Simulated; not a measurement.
**Question.** Name a neutral molecule of C, N and H with HOMO energy (PBE/def2-TZVPP) between -5.35 and -5.05 eV and LUMO energy (PBE0/def2-TZVPP) between 0.65 and 0.95 eV (PBE0-D4/def2-TZVP geometry).

**Answer.** `CCC(N)CN` (-5.14 eV, 0.78 eV); `CC(C)(N)CN` (-5.13 eV, 0.77 eV). Other molecules can fit too; these were computed, each in one conformer that needn't be the lowest.

Wall-clock times of runs on species here: PBE0-D4/def2-TZVP relaxation (2 runs), 31 to 38 s each. They ran on one NVIDIA H100 GPU, with 2 threads of AMD EPYC 7R13. Shared hosts and GPUs; development build.
